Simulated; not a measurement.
# Molecular dynamics of BH$_{4}$NO

The input (input.yaml):

```yaml
crystal:
  periodic: [false, false, false]
  atoms:
    - { symbol: B, position_ang: [0.0371, 0.6176, 0.3561] }
    - { symbol: O, position_ang: [-0.139, -1.0825, 0.7183] }
    - { symbol: "N", position_ang: [-0.2109, 0.4391, -0.9382] }
    - { symbol: H, position_ang: [-0.3255, -0.8328, -0.5244] }
    - { symbol: H, position_ang: [0.2797, 1.3404, 1.2232] }
    - { symbol: H, position_ang: [0.7063, -1.4884, 0.9188] }
    - { symbol: H, position_ang: [-0.3478, 1.0065, -1.7538] }
magnetization:
  spin_polarized: true
basis:
  gaussian: { orbitals: def2-SVP }
hamiltonian:
  xc: b3lyp
  dispersion: d4
md:
  timestep: 0.5
  n_steps: 150
  ensemble: nve
  temperature: 600.0
  initial_velocities: maxwell_boltzmann
  seed: 366170
```

Command:

```bash
$ dft run input.yaml --threads 1 --pin off --max-ram 2048MiB --backend cpu --events-out ev --progress --plain --runs-dir out
```

It starts from a rough guess of a transition structure, not a stationary point.

Output, in part (step lines, the closing report, with atoms numbered from 0):

```
md step     0: t =     0.00 fs  T =   600.0 K  F+E_penalty+E_count = -4275.04358444 eV  E_kin = 0.387780 eV  conserved = -4274.65580444 eV  (28 SCF iters)
[... lines left out ...]
Total energy: -4276.68849641 eV, -157.1654033997 hartree
Atom 0 at     0.060211     0.428490     0.454502 Å, force    -0.441124    -0.797753    -1.035239 eV/Å
Atom 1 at    -0.122521    -0.921858     0.664707 Å, force     0.846563    -2.584478     2.940919 eV/Å
Atom 2 at    -0.208588     0.395694    -0.946989 Å, force    -0.111945     5.379656    -1.344977 eV/Å
Atom 3 at    -0.315831    -0.540724    -1.079081 Å, force    -0.571437    -3.276508    -1.353324 eV/Å
Atom 4 at     0.333773     1.235827     1.327524 Å, force    -0.049409    -0.009538    -0.608756 eV/Å
Atom 5 at     0.325850    -1.528301     1.299134 Å, force    -0.446062     1.338960    -0.229249 eV/Å
Atom 6 at    -0.572617     0.940412    -1.766293 Å, force     0.773414    -0.050339     1.630627 eV/Å
Dipole moment:     0.051329    -0.137645    -0.029417 e Å
```

The steps, from the saved trajectory:

```
time (fs)  T (K)  potential energy less start (eV)  conserved less start (meV/atom)
      0.0    600                             0.000                             0.00
      2.5    621                            -0.013                             0.09
      5.0    927                            -0.211                             0.06
      7.5   1313                            -0.461                            -0.01
     10.0   2391                            -1.164                            -1.00
     12.5   2488                            -1.219                             0.19
     15.0   3494                            -1.873                            -0.37
     17.5   3608                            -1.949                            -0.76
     20.0   3481                            -1.868                            -0.89
     22.5   3759                            -2.044                            -0.26
     25.0   4180                            -2.318                            -0.66
     27.5   3035                            -1.569                             0.73
     30.0   3050                            -1.589                            -0.76
     32.5   2515                            -1.237                             0.09
     35.0   2741                            -1.391                            -0.99
     37.5   1559                            -0.615                             0.69
     40.0   1518                            -0.597                            -0.47
     42.5    812                            -0.135                             0.32
     45.0   1348                            -0.490                            -0.94
     47.5   1146                            -0.350                             0.39
     50.0   2015                            -0.916                            -0.28
     52.5   2556                            -1.263                             0.16
     55.0   3965                            -2.183                            -1.15
     57.5   3806                            -2.072                            -0.02
     60.0   3730                            -2.026                            -0.39
     62.5   3137                            -1.639                             0.11
     65.0   3358                            -1.787                            -0.66
     67.5   3022                            -1.567                            -0.27
     70.0   2781                            -1.411                            -0.21
     72.5   2868                            -1.467                            -0.16
     75.0   3137                            -1.645                            -0.74
```

The run went to its last step. The conserved energy stayed within 1.4 meV per atom of its start (net change -0.74 meV per atom), so the integration is sound. The system heated up, since it started high on the potential surface and ran downhill. A run of 0.075 ps of so small a system gives no equilibrium averages. The orbitals stay closed-shell, which can raise the energy where a bond breaks towards radicals; this wasn't checked here.

The step under study would form O2–H4 and break B1–O2, N3–H4. These pairs go: O2–H4 1.28 → 1.80 Å, B1–O2 1.75 → 1.38 Å, N3–H4 1.34 → 0.95 Å. In the last frame they stand as before the step (other bonds may differ from the relaxed reactants and products). It ends as one piece, BH4NO. Pairs count as bonded within 1.25 times the sum of covalent radii (0.12 Å more for H–H).

Last frame:

```xyz
7
Properties=species:S:1:pos:R:3
B 0.060 0.428 0.455
O -0.122 -0.922 0.665
N -0.209 0.396 -0.947
H -0.316 -0.541 -1.079
H 0.334 1.236 1.327
H 0.326 -1.528 1.299
H -0.573 0.940 -1.766
```

The run took 5.8 min on 1 thread of Arm Neoverse V2, on a shared host, peak memory 0.13 GiB.
